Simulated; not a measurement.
Basis-set extrapolation for `C/C=C(\F)CF` (PBE0-D4/def2-TZVP geometry, frozen core). Multiplicity 1, RHF reference.

```
                      def2-TZVPP   def2-QZVPP
                 HF  -353.962181  -353.977757
    MP2 correlation    -1.154707    -1.245656
CCSD(T) correlation    -1.234989      not run
```

Energies in hartree. Use E(X) = E(∞) + A·exp(−7.88·√X) for Hartree–Fock and E(X) = E(∞) + B·X^(−2.97) for correlation, with X = 3 and 4, and add CCSD(T) minus MP2 of the smaller set to the MP2 limit.

Task: What is the CCSD(T) energy at the basis-set limit?

Result: HF limit: -353.977757 + (-0.015576) × 0.13774 = -353.97990. MP2 limit: -1.245656 + (-0.090949) × 0.74074 = -1.31303. Higher-order term: -1.234989 − (-1.154707) = -0.08028. Total: -355.37321 hartree, 110.5 kcal/mol below CCSD(T)/def2-TZVPP.

Wall-clock times of runs on this molecule (12 atoms): PBE0-D4/def2-TZVPP single point, 4.9 s; CCSD(T)/def2-TZVPP single point, 8.4 min. They ran on 4 threads (processor not recorded). The program was a development build.
